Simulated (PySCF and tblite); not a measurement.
The numbers below are computed, except where a source is named.
Stationary points of trimethylhydrazine at PBE0-D3(BJ)/def2-SVP, in Å:

Structure A

```
 1 C     1.549   -0.305    0.783
 2 N     1.012   -0.270   -0.559
 3 N    -0.359   -0.038   -0.702
 4 C    -1.231   -0.830    0.131
 5 C    -0.670    1.368   -0.696
 6 H     1.145   -1.102    1.442
 7 H     1.378    0.661    1.285
 8 H     2.639   -0.446    0.719
 9 H     1.253   -1.111   -1.078
10 H    -2.271   -0.711   -0.213
11 H    -0.970   -1.896    0.037
12 H    -1.207   -0.565    1.212
13 H    -0.006    1.884   -1.402
14 H    -1.713    1.517   -1.018
15 H    -0.560    1.852    0.301
```

Structure B

```
 1 C     1.824   -0.576    0.618
 2 N     0.924   -0.062   -0.384
 3 N    -0.295    0.374    0.140
 4 C    -1.249   -0.687    0.346
 5 C    -0.822    1.463   -0.643
 6 H     1.432   -1.431    1.209
 7 H     2.078    0.228    1.326
 8 H     2.752   -0.907    0.126
 9 H     0.778   -0.748   -1.133
10 H    -1.567   -1.174   -0.606
11 H    -0.821   -1.462    1.000
12 H    -2.152   -0.298    0.842
13 H    -0.058    2.247   -0.730
14 H    -1.120    1.157   -1.671
15 H    -1.710    1.885   -0.147
```

Structure C

```
 1 C     1.738   -0.428    0.726
 2 N     0.990   -0.188   -0.487
 3 N    -0.329    0.147   -0.308
 4 C    -1.275   -0.783    0.225
 5 C    -0.779    1.437   -0.727
 6 H     1.328   -1.235    1.371
 7 H     1.773    0.493    1.328
 8 H     2.772   -0.701    0.463
 9 H     1.095   -0.965   -1.142
10 H    -2.192   -0.825   -0.396
11 H    -0.841   -1.795    0.230
12 H    -1.600   -0.560    1.264
13 H     0.082    1.986   -1.129
14 H    -1.554    1.383   -1.521
15 H    -1.209    2.036    0.102
```

Level: PBE0/pcSseg-1 + D3(BJ) on PBE0-D3(BJ)/def2-SVP stationary points, with GFN2-xTB thermal terms.

Question: Which structure is a saddle point, and along which motion?

Answer: C: one imaginary mode (288i cm⁻¹ at GFN2-xTB, mostly on N3), along the pyramidal inversion at N3.

Question: Give their symmetry and energies above the lowest.

Answer: A C1, 2.2 kcal/mol; B C1, 0.0 kcal/mol; C C1, 7.2 kcal/mol.

Timing: the run behind this (15 atoms in its input) took 3.3 min (wall time) on one thread of Arm Neoverse V2, with a peak memory of 0.67 GiB. The host was shared with other jobs, which can slow a run.
